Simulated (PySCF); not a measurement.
# Ge₂+ (quartet): EPR parameters

What do calculations give for the EPR parameters of Ge₂+ (quartet) (`[Ge][Ge+]`)?

Computed with PySCF 2.14.0 and routines of our own; the level stands in each step. Atoms count from 0.

## (1) The system as given

2 atoms, charge 1, multiplicity 4; geometry from: GFN2-xTB.

## (2) Relaxing the molecule at PBE0-D3(BJ)/def2-SVP

Job settings and geometry (Å):

```
{"job": {"xc": "PBE0", "basis": "def2-SVP", "d3": "d3bj", "grid": 1, "maxiter": 30, "shake": 0.01, "kind": "geom"}, "charge": 1, "multiplicity": 4}
Ge     1.224000    -0.029010     0.002010
Ge    -1.206510     0.000190    -0.014130
```

Command:

```
> OMP_NUM_THREADS=1 python heavy_run.py task.json out
```

One launch serves the whole session: the jobs run in the order shown.

What it wrote:

```text
step   0  E = -4152.62006905  max force = 0.003542
step   1  E = -4152.62005334  max force = 0.002697
step   2  E = -4152.62010311  max force = 0.000307
step   3  E = -4152.62010365  max force = 0.000286
optimisation converged
```

It took 9.2 s on 1 thread of Arm Neoverse V1, shared host; peak memory 0.3 GiB.

Step by step:

| step | energy from step 0 (eV) | largest force component (eV/Å) |
| --- | --- | --- |
| 0 | 0.0000 | 0.1821 |
| 1 | 0.0004 | 0.1387 |
| 2 | -0.0009 | 0.0158 |
| 3 | -0.0009 | 0.0147 |

The bond:

| bond | before (Å) | after (Å) | change (Å) |
| --- | --- | --- | --- |
| Ge0–Ge1 | 2.431 | 2.409 | -0.022 |

The end geometry stands in the next job.

| at the end point | value |
| --- | --- |
| point group (found at 0.08 Å tolerance) | Dinfh |
| rotational constants (GHz, main isotopes) | 2.356, 2.356 |
| ⟨S²⟩ | 3.752 |

## (3) EPR parameters: PBE0/pcH-2 Ge:dyall-v3z (triple-zeta basis), spin–orbit

Job settings and geometry (Å):

```
{"job": {"kind": "hepr", "xc": "PBE0", "basis": {"default": "pcH-2", "Ge": "dyall-v3z"}, "rel": "so"}, "charge": 1, "multiplicity": 4}
Ge     0.707636     0.949523     0.176283
Ge    -0.690150    -0.978344    -0.188424
```

With the program's defaults for keys left out, this is: PBE0/pcH-2 Ge:dyall-v3z EPR parameters from three collinear SCF solutions, X2C with spin-orbit coupling, screened-nuclear two-electron part, Gaussian nuclei, gas phase.

What it wrote:

```text
spin-free SCF
coarse grid: 14832 points
cycle   1  E = -4196.8482922255  dE =  1.519e-01  |g| = 4.161e-01  |ddm| = 8.226e-01
cycle   2  E = -4196.8607833095  dE = -1.249e-02  |g| = 5.407e-01  |ddm| = 5.183e-01
cycle   3  E = -4196.8906598322  dE = -2.988e-02  |g| = 3.096e-02  |ddm| = 1.225e-01
cycle   4  E = -4196.8909278335  dE = -2.680e-04  |g| = 1.764e-02  |ddm| = 4.682e-02
cycle   5  E = -4196.8910108763  dE = -8.304e-05  |g| = 2.833e-03  |ddm| = 1.204e-02
cycle   6  E = -4196.8910144525  dE = -3.576e-06  |g| = 6.882e-04  |ddm| = 3.026e-03
final grid: 26080 points
cycle   7  E = -4196.8909129217  dE = -1.028e-06  |g| = 3.468e-03  |ddm| = 1.208e-03
cycle   8  E = -4196.8909129446  dE = -2.290e-08  |g| = 7.575e-04  |ddm| = 5.755e-04
cycle   9  E = -4196.8909129558  dE = -1.115e-08  |g| = 8.038e-04  |ddm| = 3.900e-04
cycle  10  E = -4196.8909130124  dE = -5.663e-08  |g| = 4.600e-05  |ddm| = 1.427e-04
cycle  11  E = -4196.8909130134  dE = -1.003e-09  |g| = 3.397e-06  |ddm| = 4.060e-05
converged SCF energy = -4196.8909130134
two-component SCF, magnetisation along principal axis 1
cycle   1  E = -4196.8150073879  dE = -4.197e+03  |FDS-SDF| = 2.637e+01
cycle   2  E = -4196.9785469842  dE = -1.635e-01  |FDS-SDF| = 1.012e-01
cycle   3  E = -4196.9786740637  dE = -1.271e-04  |FDS-SDF| = 3.773e-03
cycle   4  E = -4196.9786788050  dE = -4.741e-06  |FDS-SDF| = 1.980e-03
cycle   5  E = -4196.9786793958  dE = -5.908e-07  |FDS-SDF| = 8.995e-04
cycle   6  E = -4196.9786796974  dE = -3.016e-07  |FDS-SDF| = 1.370e-04
cycle   7  E = -4196.9786797288  dE = -3.133e-08  |FDS-SDF| = 2.429e-05
cycle   8  E = -4196.9786797290  dE = -1.946e-10  |FDS-SDF| = 3.991e-06
converged, E = -4196.9786797290
two-component SCF, magnetisation along principal axis 2
cycle   1  E = -4196.8150073879  dE = -4.197e+03  |FDS-SDF| = 2.637e+01
cycle   2  E = -4196.9786781681  dE = -1.637e-01  |FDS-SDF| = 1.014e-01
cycle   3  E = -4196.9788841234  dE = -2.060e-04  |FDS-SDF| = 4.881e-03
cycle   4  E = -4196.9789229613  dE = -3.884e-05  |FDS-SDF| = 2.738e-03
cycle   5  E = -4196.9789343437  dE = -1.138e-05  |FDS-SDF| = 1.972e-03
cycle   6  E = -4196.9789441228  dE = -9.779e-06  |FDS-SDF| = 5.678e-04
cycle   7  E = -4196.9789459081  dE = -1.785e-06  |FDS-SDF| = 1.352e-04
cycle   8  E = -4196.9789459824  dE = -7.436e-08  |FDS-SDF| = 5.338e-05
cycle   9  E = -4196.9789459923  dE = -9.847e-09  |FDS-SDF| = 1.458e-05
converged, E = -4196.9789459923
two-component SCF, magnetisation along principal axis 3
cycle   1  E = -4196.8150073880  dE = -4.197e+03  |FDS-SDF| = 2.637e+01
cycle   2  E = -4196.9786781680  dE = -1.637e-01  |FDS-SDF| = 1.014e-01
cycle   3  E = -4196.9788841234  dE = -2.060e-04  |FDS-SDF| = 4.881e-03
cycle   4  E = -4196.9789229613  dE = -3.884e-05  |FDS-SDF| = 2.738e-03
cycle   5  E = -4196.9789343438  dE = -1.138e-05  |FDS-SDF| = 1.972e-03
cycle   6  E = -4196.9789441228  dE = -9.779e-06  |FDS-SDF| = 5.678e-04
cycle   7  E = -4196.9789459081  dE = -1.785e-06  |FDS-SDF| = 1.352e-04
cycle   8  E = -4196.9789459823  dE = -7.424e-08  |FDS-SDF| = 5.338e-05
cycle   9  E = -4196.9789459923  dE = -9.957e-09  |FDS-SDF| = 1.458e-05
converged, E = -4196.9789459923

g tensor 1.94589 1.94589 2.00182   isotropic 1.96453

Hyperfine (MHz)
atom isotope      a_iso        A1        A2        A3
  0   73Ge       15.25       7.37      19.19      19.19
  1   73Ge       15.25       7.37      19.19      19.19

Field gradients (au) and densities at the nuclei (bohr^-3)
atom        Vxx        Vyy        Vzz        centre      nuclear mean
  0 Ge     0.6559     0.6564    -1.3123      31534.339      31172.671
  1 Ge     0.6559     0.6564    -1.3123      31534.339      31172.671
without picture change
  0 Ge                          -1.3541                     53802.590
  1 Ge                          -1.3541                     53802.590
```

Run time: 2.4 min. Hardware: 1 thread of Arm Neoverse V1, shared host; peak memory 0.93 GiB.

Key values:

| quantity | value |
| --- | --- |
| g(iso) | 1.9645 |

Mulliken spin populations:

| atom | value (e) |
| --- | --- |
| Ge0 | 1.50 |
| Ge1 | 1.50 |

The fields below are evaluated on a grid from the run's orbitals.

ELF in a plane through or near 2 of the atoms.

Ten even steps from '0' (0.00) to '9' (0.87):
```
0000000000000000000000000000
0000000011122222211100000000
0000012333444444443332100000
0000245666655555566665421000
0002467777666666667777642000
0014788887777777777888874100
0047998854456776544588997400
0168997522224774222257998610
0279985347732663378435899720
0379983267662552568723899730
0379983277652552566723899730
0279984347733662377434899720
0168997522224775222257998610
0047998854456776544588997400
0014788887777777777888874100
0001467777666666667777642000
0001245666655555566665420000
0000012333444444443332100000
0000000011122222211100000000
0000000000000000000000000000
```
The map spans 7.6 Å across and 5.2 Å up, centred on the molecule. Atoms in the plane (x, y in Å): Ge0 (1.2, 0.0), Ge1 (-1.2, 0.0).

On the surface of density 0.002 e/bohr³ the electrostatic potential runs from 5.73 to 6.23 V.

The spin density lies nearest to Ge0, Ge1 about 50 % each.

## (4) Outcome

| quantity | value |
| --- | --- |
| point group | Dinfh |
| rotational constants (main isotopes) | 2.36, 2.36 GHz |
| g(iso) (step 3, PBE0/pcH-2 Ge:dyall-v3z (triple-zeta basis), spin–orbit) | 1.9645 |
| a(iso) (step 3, PBE0/pcH-2 Ge:dyall-v3z (triple-zeta basis), spin–orbit) | 73Ge Ge0 15.2, 73Ge Ge1 15.2 MHz |

In words: With PBE0/def2-SVP, its start was all but relaxed already: 3 steps gained 0.9 meV.
